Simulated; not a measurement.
Compare A (`O=C1CCO1`) with its isomer B (`C=COC=O`).

Calculated with an electronic-structure code (gas phase, PBE0-D4/def2-TZVP geometries, no zero-point term in ΔE). CCSD(T)/CBS is the MP2 limit (def2-TZVPP, def2-QZVPP) plus CCSD(T) − MP2 in def2-TZVPP, frozen cores. Functionals use def2-TZVPP. Each species was taken in one conformer, which may not be the lowest.

A:

```xyz
9

O    -0.888    0.684    2.059
C    -0.332    0.386    1.058
C    -0.664   -0.297   -0.256
C     0.806   -0.034   -0.565
O     0.976    0.598    0.734
H    -0.962   -1.339   -0.150
H    -1.394    0.239   -0.861
H     1.447   -0.911   -0.651
H     1.012    0.675   -1.367
```

B:

```xyz
9

C    -0.2315    1.3298   -0.3519
C     0.7767    0.4802   -0.2412
O     0.7673   -0.8436    0.1394
C    -0.3468   -1.5105    0.4804
O    -1.4614   -1.0903    0.5100
H    -1.2577    1.0759   -0.1437
H     0.0087    2.3356   -0.6720
H     1.7997    0.7621   -0.4569
H    -0.0552   -2.5392    0.7359
```

Question: Which is lower in electronic energy at CCSD(T)/CBS, and by how much? (Estimate.)

Answer: The calculation gave: A, by 8.8 kcal/mol.

Question: Give E(B) − E(A) in kcal/mol with BLYP-D4, CCSD(T)/def2-SVP, ωB97M-V, CCSD/def2-TZVPP, PBE-D4, PBE0-D4, MP2/def2-TZVPP. (Best estimate.)

Answer: Computed: BLYP-D4 4.6, CCSD(T)/def2-SVP 7.4, ωB97M-V 10.0, CCSD/def2-TZVPP 9.4, PBE-D4 10.8, PBE0-D4 12.3, MP2/def2-TZVPP 10.9. None reverses the order clearly.

Question: Does the order hold for the free energy at 298.15 K (harmonic terms from PBE0-D4)? (Best estimate.)

Answer: The calculation gave: Yes: G(B) − G(A) = +6.7 kcal/mol, for one conformer each.

Largest T1 diagnostic: 0.015.

From PBE to PBE0 (25 % exact exchange), in def2-TZVPP and without D4, E(B) − E(A) moves by +1.5 kcal/mol. Leaving LDA and LC-ωPBE aside and taking each functional with its dispersion term where it has one, the values, not all of them listed here, spread over 8.4 kcal/mol, from BLYP-D4 to PBE-QIDH. LDA lies +2.3 kcal/mol from PBE without D4.

Wall-clock times of runs on species here (9 atoms): BLYP-D4/def2-TZVPP single point (2 runs), 1.3 to 2.5 s each; LC-wPBE/def2-TZVPP single point (2 runs), 1.6 to 3 s each; CCSD(T)/def2-SVP single point (2 runs), 2.7 to 4.9 s each; wB97M-V/def2-TZVPP single point (2 runs), 6.5 to 12 s each; PBE0-D4/def2-TZVP relaxation (2 runs), 13 to 28 s each; PBE0-D4/def2-TZVP vibrational analysis (2 runs), 71 s to 2.3 min each. They ran on 2 to 4 threads of Arm Neoverse V1. The hosts were shared, so the times are rough. The program was a development build.
